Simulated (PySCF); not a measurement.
Compound: C₅H₈O.
Numbering: `[CH2:1]1[CH2:2][C@@H:3]2[O:4][C@@H:5]2[CH2:6]1` (hydrogens: H7, H8 on C1; H9, H10 on C2; H11 on C3; H12 on C5; H13, H14 on C6)

The same species was optimised twice, with GFN2-xTB and with PBE0-D3(BJ)/def2-SVP (PySCF), and the same property calculations (PySCF, gas phase) were run on both structures.

| coordinate | GFN2-xTB | PBE0-D3(BJ)/def2-SVP | change |
| --- | --- | --- | --- |
| O4–C5 (Å) | 1.401 | 1.418 | +0.017 |
| C3–O4 (Å) | 1.400 | 1.417 | +0.017 |
| C5–C6 (Å) | 1.514 | 1.509 | -0.005 |
| C2–C3 (Å) | 1.514 | 1.509 | -0.005 |
| C3–C5 (Å) | 1.463 | 1.464 | +0.001 |
| C1–C6 (Å) | 1.537 | 1.538 | +0.001 |
| C1–C2 (Å) | 1.537 | 1.538 | +0.001 |
| O4–C5–C6 (°) | 114.9 | 113.6 | -1.3 |
| C2–C3–O4 (°) | 114.9 | 113.6 | -1.3 |
| C3–O4–C5 (°) | 63.0 | 62.2 | -0.8 |
| O4–C3–C5 (°) | 58.5 | 58.9 | +0.4 |
| C3–C5–O4 (°) | 58.5 | 58.9 | +0.4 |
| C1–C2–C3 (°) | 103.4 | 103.6 | +0.2 |
| C1–C6–C5 (°) | 103.4 | 103.6 | +0.2 |
| C2–C1–C6 (°) | 105.7 | 105.6 | -0.1 |

Rotational constants: A = 5826, B = 4598, C = 3268 MHz (GFN2-xTB) against A = 5768, B = 4596, C = 3275 MHz (PBE0-D3(BJ)/def2-SVP). Point groups within 0.08 Å: Cs and Cs. Atoms that the bonding makes alike are paired by their places after alignment.

On the GFN2-xTB structure: lowest singlet, TDDFT (eV) 7.05 [B3LYP/def2-SVPD]; lowest triplet, Tamm–Dancoff (eV) 6.92 [B3LYP/def2-SVPD]; isotropic polarisability (au) 57.7 [B3LYP/def2-SVPD]; HOMO (eV) -7.37 [B3LYP/def2-SVPD]; LUMO (eV) 0.52 [B3LYP/def2-SVPD]; dipole (D) 1.97 [B3LYP/def2-SVPD]; HOMO (eV) -7.54 [PBE0/pcSseg-1]; LUMO (eV) 1.57 [PBE0/pcSseg-1]; dipole (D) 1.95 [PBE0/pcSseg-1]; GIAO shielding of C1 (ppm) 165.5 [PBE0/pcSseg-1]; GIAO shielding of C2/C6 (mean) (ppm) 156.3 [PBE0/pcSseg-1]; GIAO shielding of C3/C5 (mean) (ppm) 133.2 [PBE0/pcSseg-1]; GIAO shielding of O4 (ppm) 316.3 [PBE0/pcSseg-1].

Task: What do these properties become on the PBE0-D3(BJ)/def2-SVP structure?

Result: 
| property | level | on GFN2-xTB | on PBE0-D3(BJ)/def2-SVP | change |
| --- | --- | --- | --- | --- |
| lowest singlet, TDDFT (eV) | B3LYP/def2-SVPD | 7.05 | 7.06 | +0.01 |
| lowest triplet, Tamm–Dancoff (eV) | B3LYP/def2-SVPD | 6.92 | 6.93 | +0.01 |
| isotropic polarisability (au) | B3LYP/def2-SVPD | 57.7 | 58.6 | +0.9 |
| HOMO (eV) | B3LYP/def2-SVPD | -7.37 | -7.41 | -0.04 |
| LUMO (eV) | B3LYP/def2-SVPD | 0.52 | 0.50 | -0.02 |
| dipole (D) | B3LYP/def2-SVPD | 1.97 | 2.02 | +0.05 |
| energy, GFN2-xTB geometry as zero (kcal/mol) | B3LYP/def2-SVPD | 0.0 | -1.0 | -1.0 |
| HOMO (eV) | PBE0/pcSseg-1 | -7.54 | -7.57 | -0.03 |
| LUMO (eV) | PBE0/pcSseg-1 | 1.57 | 1.53 | -0.04 |
| dipole (D) | PBE0/pcSseg-1 | 1.95 | 2.00 | +0.05 |
| energy, GFN2-xTB geometry as zero (kcal/mol) | PBE0/pcSseg-1 | 0.0 | -0.6 | -0.6 |
| GIAO shielding of C1 (ppm) | PBE0/pcSseg-1 | 165.5 | 164.0 | -1.5 |
| GIAO shielding of C2/C6 (mean) (ppm) | PBE0/pcSseg-1 | 156.3 | 154.9 | -1.4 |
| GIAO shielding of C3/C5 (mean) (ppm) | PBE0/pcSseg-1 | 133.2 | 130.3 | -2.9 |
| GIAO shielding of O4 (ppm) | PBE0/pcSseg-1 | 316.3 | 308.1 | -8.2 |

The heavy atoms differ by 0.010 Å rms after alignment. Among bonds between heavy atoms C3–O4 and O4–C5 change most and about equally (+0.017 Å). Changes are differences of the printed values. Neither structure is proved a minimum here.

Wall time of the runs with 14 atoms in the input: PBE0/pcSseg-1 NMR shielding (2 runs), 10 to 11 s each; PBE0-D3(BJ)/def2-SVP geometry optimisation, 47 s; TDDFT B3LYP/def2-SVPD (2 runs), 21 to 78 s each. They ran on one thread of Arm Neoverse V1 (where recorded). This isn't a like-for-like benchmark. Some hosts were shared with other jobs, which can slow a run.
